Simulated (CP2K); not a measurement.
# C2H4O2 (glycolaldehyde) at HF/3-21G

What is the vertical ionisation energy of C2H4O2 (glycolaldehyde) at HF/3-21G? 

The results are computed with CP2K 2026.2.

4 further runs of the same task are left out: 4 that didn't finish.

**1. Starting point**

C2H4O2 has 8 atoms, charge 0, and is taken as a singlet. SMILES: `O=CCO`. The coordinates come from a PBE0-D4/def2-TZVP relaxation. This is one conformer, not always the lowest.

Bond lengths: O1–C2 1.203 Å, C2–C3 1.497 Å, C3–O4 1.387 Å, C2–H5 1.108 Å, C3–H6 1.102 Å, C3–H7 1.102 Å, O4–H8 0.969 Å. Angles: O1–C2–C3 121.7°, C2–C3–O4 112.2°, O1–C2–H5 121.6°, C3–C2–H5 116.7°, C2–C3–H6 107.5°, C2–C3–H7 107.6°, O4–C3–H6 111.6°, O4–C3–H7 111.6°, C3–O4–H8 105.9°, H6–C3–H7 106.0°.

**2. A single-point energy at HF/3-21G**

File molecule.xyz:

```xyz
8

O     -0.677400    -0.184900    -1.577900
C      0.186000     0.292000    -0.889600
C      0.244700     0.041200     0.584700
O     -0.787900    -0.777200     1.017500
H      0.977600     0.938900    -1.315800
H      1.230800    -0.397100     0.808100
H      0.225200     1.020400     1.089600
H     -1.306900    -0.990500     0.227600
```

File qs.inp:

```
&FORCE_EVAL
    METHOD QUICKSTEP
    &DFT
        BASIS_SET_FILE_NAME ./3_21g.basis
        POTENTIAL_FILE_NAME POTENTIAL
        CHARGE 0
        MULTIPLICITY 1
        &QS
            METHOD GAPW
            EPS_DEFAULT 1.0E-10
        &END QS
        &MGRID
            CUTOFF 280
            REL_CUTOFF 50
            NGRIDS 4
        &END MGRID
        &POISSON
            PERIODIC NONE
            POISSON_SOLVER WAVELET
        &END POISSON
        &SCF
            SCF_GUESS ATOMIC
            EPS_SCF 1.0E-07
            MAX_SCF 80
            ADDED_MOS 3
            &DIAGONALIZATION
                ALGORITHM STANDARD
            &END DIAGONALIZATION
            &MIXING
                METHOD DIRECT_P_MIXING
                ALPHA 0.4
            &END MIXING
        &END SCF
        &XC
            &XC_FUNCTIONAL NONE
            &END XC_FUNCTIONAL
            &HF
                FRACTION 1
                &SCREENING
                    EPS_SCHWARZ 1.0E-10
                    SCREEN_ON_INITIAL_P F
                &END SCREENING
                &INTERACTION_POTENTIAL
                    POTENTIAL_TYPE COULOMB
                &END INTERACTION_POTENTIAL
                &MEMORY
                    MAX_MEMORY 1050
                &END MEMORY
            &END HF
        &END XC
        &PRINT
            &MOMENTS
                PERIODIC F
                REFERENCE COM
                MAX_MOMENT 1
            &END MOMENTS
            &MO ON
                ENERGIES T
                OCCUPATION_NUMBERS T
                NDIGITS 6
                &EACH
                    QS_SCF 0
                &END EACH
                ADD_LAST NUMERIC
            &END MO
            &LOWDIN ON
            &END LOWDIN
            &HIRSHFELD OFF
            &END HIRSHFELD
            &MO_MOLDEN ON
                NDIGITS 8
            &END MO_MOLDEN
        &END PRINT
    &END DFT
    &SUBSYS
        &CELL
            ABC [angstrom] 12.7 12.7 12.7
            PERIODIC NONE
        &END CELL
        &TOPOLOGY
            COORD_FILE_NAME molecule.xyz
            COORD_FILE_FORMAT XYZ
            &CENTER_COORDINATES
            &END CENTER_COORDINATES
        &END TOPOLOGY
        &KIND O
            BASIS_SET 3-21G
            POTENTIAL ALL
            LEBEDEV_GRID 194
            RADIAL_GRID 100
        &END KIND
        &KIND C
            BASIS_SET 3-21G
            POTENTIAL ALL
            LEBEDEV_GRID 194
            RADIAL_GRID 100
        &END KIND
        &KIND H
            BASIS_SET 3-21G
            POTENTIAL ALL
            LEBEDEV_GRID 194
            RADIAL_GRID 100
        &END KIND
    &END SUBSYS
&END FORCE_EVAL

&GLOBAL
    PROJECT qs
    RUN_TYPE ENERGY
    PRINT_LEVEL MEDIUM
&END GLOBAL
```

The run is started by

```console
$ OMP_NUM_THREADS=1 cp2k.psmp qs.inp > qs.out
```

Output:

```text
CP2K| version string:                                       CP2K version 2026.2
[...]
 GLOBAL| Method name                                                        CP2K
[...]
 GLOBAL| Run type                                                         ENERGY
[...]
 DFT| Spin restricted Kohn-Sham (RKS) calculation                            RKS
 DFT| Multiplicity                                                             1
[...]
 DFT| Charge                                                                   0
[...]
 QS| Method:                                                                GAPW
[...]
 QS| Density cutoff [a.u.]:                                                140.0
[...]
 QS| Relative density cutoff [a.u.]:                                        25.0
[...]
                             - Atoms:                                          8
[...]
                             - Spherical basis functions:                     44
[...]
 Number of electrons:                                                         32
[...]
     1 P_Mix/Diag. 0.40E+00    1.6     0.65373604      -227.5925807843 -2.28E+02
[...]
    18 DIIS/Diag.  0.36E-06    0.9     0.00000010      -226.4827667952 -6.54E-13
  *** SCF run converged in    18 steps ***
[...]
  Overlap energy of the core charge distribution:               0.00000429767184
  Self energy of the core charge distribution:               -209.68762952931704
  Core Hamiltonian energy:                                    -24.59284363960189
  Hartree energy:                                              66.41131073816422
  Exchange-correlation energy:                                  0.00000000000000
  Hartree-Fock Exchange energy:                               -28.18041174079449
[...]
                     Mulliken Population Analysis
 #  Atom  Element  Kind  Atomic population                           Net charge
       1     O        1          8.530164                             -0.530164
       2     C        2          5.696891                              0.303109
       3     C        2          6.134655                             -0.134655
       4     O        1          8.694527                             -0.694527
       5     H        3          0.794390                              0.205610
       6     H        3          0.776070                              0.223930
       7     H        3          0.775946                              0.224054
       8     H        3          0.597357                              0.402643
 # Total charge                             32.000000                 -0.000000
[...]
  Dipole moment [Debye]
    X=  0.2278858E+01 Y=  0.1675485E+01 Z= -0.3022932E+00  Total=      2.8446135
 ENERGY| Total FORCE_EVAL ( QS ) energy [hartree]           -226.482766795219220
[...]
```

It took 18 s on 1 thread of Arm Neoverse V1, shared host; peak memory 0.75 GiB.

**3. The doublet cation at the same level**

molecule.xyz is that of step 2.

File qs.inp:

```
&GLOBAL
   PROJECT qs
   RUN_TYPE ENERGY
   PRINT_LEVEL MEDIUM
&END GLOBAL

&FORCE_EVAL
   METHOD Quickstep
   &DFT
      BASIS_SET_FILE_NAME ./3_21g.basis
      POTENTIAL_FILE_NAME POTENTIAL
      CHARGE 1
      MULTIPLICITY 2
      UNRESTRICTED_KOHN_SHAM T
      &QS
         METHOD GAPW
         EPS_DEFAULT 1.0E-10
      &END QS
      &MGRID
         CUTOFF 280
         REL_CUTOFF 50
         NGRIDS 4
      &END MGRID
      &POISSON
         PERIODIC NONE
         POISSON_SOLVER WAVELET
      &END POISSON
      &SCF
         SCF_GUESS ATOMIC
         EPS_SCF 1.0E-06
         MAX_SCF 40
         &OT
            MINIMIZER DIIS
            PRECONDITIONER FULL_ALL
         &END OT
         &OUTER_SCF
            EPS_SCF 1.0E-06
            MAX_SCF 8
         &END OUTER_SCF
      &END SCF
      &XC
         &XC_FUNCTIONAL NONE
         &END XC_FUNCTIONAL
         &HF
            FRACTION 1
            &SCREENING
               EPS_SCHWARZ 1.0E-10
            &END SCREENING
            &MEMORY
               MAX_MEMORY 1050
            &END MEMORY
         &END HF
      &END XC
      &PRINT
         &MOMENTS
            PERIODIC F
            REFERENCE COM
            MAX_MOMENT 1
         &END MOMENTS
         &MO_CUBES
            NLUMO 1
            NHOMO -1
            WRITE_CUBE F
         &END MO_CUBES
         &LOWDIN ON
         &END LOWDIN
         &HIRSHFELD OFF
         &END HIRSHFELD
      &END PRINT
   &END DFT
   &SUBSYS
      &CELL
         ABC 12.7 12.7 12.7
         PERIODIC NONE
      &END CELL
      &TOPOLOGY
         COORD_FILE_NAME molecule.xyz
         COORD_FILE_FORMAT XYZ
         &CENTER_COORDINATES
         &END CENTER_COORDINATES
      &END TOPOLOGY
      &KIND O
         BASIS_SET 3-21G
         POTENTIAL ALL
         LEBEDEV_GRID 194
         RADIAL_GRID 100
      &END KIND
      &KIND C
         BASIS_SET 3-21G
         POTENTIAL ALL
         LEBEDEV_GRID 194
         RADIAL_GRID 100
      &END KIND
      &KIND H
         BASIS_SET 3-21G
         POTENTIAL ALL
         LEBEDEV_GRID 194
         RADIAL_GRID 100
      &END KIND
   &END SUBSYS
&END FORCE_EVAL
```

The run is started by

```console
$ OMP_NUM_THREADS=1 cp2k.psmp -i qs.inp > qs.out 2>&1
```

Output:

```text
CP2K| version string:                                       CP2K version 2026.2
[...]
 GLOBAL| Method name                                                        CP2K
[...]
 GLOBAL| Run type                                                         ENERGY
[...]
 DFT| Spin unrestricted (spin-polarized) Kohn-Sham calculation               UKS
 DFT| Multiplicity                                                             2
[...]
 DFT| Charge                                                                   1
[...]
 QS| Method:                                                                GAPW
[...]
 QS| Density cutoff [a.u.]:                                                140.0
[...]
 QS| Relative density cutoff [a.u.]:                                        25.0
[...]
                             - Atoms:                                          8
[...]
                             - Spherical basis functions:                     44
[...]
 Number of electrons:                                                         16
[...]
     1 OT DIIS     0.15E+00    1.8     0.18470342      -214.9950280372 -2.15E+02
[...]
    29 OT DIIS     0.15E+00    1.3     0.00000082      -226.1277145171 -7.30E-09
  *** SCF run converged in    29 steps ***
[...]
  Overlap energy of the core charge distribution:               0.00000429767184
  Self energy of the core charge distribution:               -209.68762952931704
  Core Hamiltonian energy:                                    -25.16101038539762
  Hartree energy:                                              66.99447868131777
  Exchange-correlation energy:                                  0.00000000000000
  Hartree-Fock Exchange energy:                               -27.79834150577842
[...]
                     Mulliken Population Analysis
 #  Atom  Element  Kind  Atomic population (alpha,beta) Net charge  Spin moment
       1     O        1         4.213266     4.252180    -0.465446    -0.038914
       2     C        2         2.862844     2.813371     0.323785     0.049473
       3     C        2         3.088128     3.240987    -0.329115    -0.152859
       4     O        1         4.615514     3.583524    -0.199039     1.031990
       5     H        3         0.339156     0.344074     0.316769    -0.004918
       6     H        3         0.334647     0.254097     0.411256     0.080550
       7     H        3         0.334525     0.254285     0.411190     0.080240
       8     H        3         0.211921     0.257482     0.530598    -0.045561
 # Total charge and spin       16.000000    15.000000     1.000000     1.000000
[...]
  Dipole moment [Debye]
    X=  0.1895742E+01 Y=  0.6284412E+00 Z=  0.3602134E+01  Total=      4.1187549
[...]
 HOMO - LUMO gap [eV] :   11.134182
 ENERGY| Total FORCE_EVAL ( QS ) energy [hartree]           -226.127714517090453
[...]
```

It took 92 s on 1 thread of Arm Neoverse V1, shared host; peak memory 0.8 GiB.

**4. Outcome**

Level: HF/3-21G.

| quantity | value |
| --- | --- |
| singlet C2H4O2: total energy | -226.48277 Eh |
| singlet C2H4O2: dipole moment | 2.84 D |
| singlet C2H4O2: HOMO energy | -11.97 eV |
| singlet C2H4O2: LUMO energy | 3.77 eV |
| singlet C2H4O2: HOMO–LUMO gap | 15.74 eV |
| doublet cation: total energy | -226.12771 Eh |
| doublet cation: HOMO energy (highest over α and β) | -18.28 eV |
| doublet cation: LUMO energy (lowest over α and β) | -7.19 eV |
| doublet cation: ⟨S²⟩ | 0.760 |
| vertical ionisation energy (to the doublet cation) | 9.661 eV |

What this shows: Removing an electron at fixed nuclei costs 9.66 eV (223 kcal/mol). −ε(HOMO) before ionisation, 11.97 eV, is 2.31 eV above this ionisation energy.
